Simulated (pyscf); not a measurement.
Single points on ωB97X-D3(BJ)/def2-SVP structures (PySCF, gas phase).

Question: For F–W(F)(SH)–SH (SMILES [F][W]([F])([SH])[SH]) [singlet] → F–W(F)(=S)=S (SMILES [F][W]([F])(=[S])=[S]) + H₂ (SMILES [H][H]), an elimination (singlet surface; H–S, H–S broken, H–H formed), PBE/def2-TZVP gives ΔE‡ = -1.8 kcal/mol and ΔE = -16.6 kcal/mol (zero: the reactant's lowest minimum found). In which direction and how far do PBE0-D3(BJ)/def2-TZVP, M06-2X/def2-TZVP, ωB97M-D3(BJ)/def2-TZVP move these?

Answer: PBE0-D3(BJ): ΔE‡ = 5.6 kcal/mol, ΔE = -9.8 kcal/mol; M06-2X: ΔE‡ = 12.8 kcal/mol, ΔE = -7.6 kcal/mol; ωB97M-D3(BJ): ΔE‡ = 13.6 kcal/mol, ΔE = -7.4 kcal/mol. PBE's ΔE‡ lies under all of them, by 7.4 to 15.4 kcal/mol. Its reaction energy lies under all of them, by 6.9 to 9.2 kcal/mol. At PBE this geometry lies under the reactant; that is no barrier but a single point on another level's saddle, and PBE's own saddle, if it has one, was not searched for. The reactant is a d² W(IV) species, whose triplet may lie lower; only singlets are compared here. This is the saddle that the search found; another between the same sides may lie lower. Elements past Kr carry the def2 core potentials, without spin-orbit coupling.
